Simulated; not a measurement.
Input (RI-MP2/cc-pVTZ):
A basis named .json is the Basis Set Exchange file of that set.

Input:
```yaml
crystal:
  periodic: [false, false, false]
  atoms:
    - {symbol: O, position_ang: [-1.05124578, -0.53895713, -0.04517009]}
    - {symbol: C, position_ang: [0.22159526, 0.58565329, 0.00865797]}
    - {symbol: O, position_ang: [1.25638181, 0.13571604, 0.12856953]}
    - {symbol: H, position_ang: [-0.77813459, -1.47076695, -0.15085754]}
    - {symbol: H, position_ang: [-0.30730441, 1.53440276, -0.05254589]}
    - {symbol: H, position_ang: [-1.88522068, -0.35162684, -0.51573992]}
basis:
  gaussian:
    orbitals: cc-pVTZ
    fitting: {mean_field: def2-universal-jkfit, correlation: cc-pVTZ-RIFIT.json}
total_charge: 1
magnetization: {spin_polarized: false}
correlation: {method: mp2, electrons: outside_noble_gas}
```

Output:

```
Functional definition: HF
integrals: 0.05 GiB planned
283 factors; integrals over basis functions are off by at most 9.2e-1 eV
333 factors; integrals over basis functions are off by at most 6.7e-1 eV
mean field: 0.20 GiB planned
mean field evaluation 1: about -5139.6758 eV, gradient 6.1e1 eV
mean field evaluation 2: about -5142.8792 eV, gradient 4.3e1 eV
mean field evaluation 4: about -5145.6636 eV, gradient 2.5e0 eV
mean field evaluation 8: about -5145.6833 eV, gradient 2.4e-4 eV
mean field -5145.68330009 eV, -189.1003734090 hartree, gradient 1.5e-6 eV, S^2 0.000000; 0 other end points of the search recorded, 0 dependent functions left out
3 core orbitals not correlated
reference -5145.68330009 eV, -189.1003734090 hartree; 9, 9 occupied and 120, 120 virtual orbitals, 333 factors
second order -17.23136134 eV of doubles, -0.00000000 eV of singles
Total energy: -5162.91466143 eV, -189.7336142583 hartree
```

It need not be the lowest isomer of its formula.
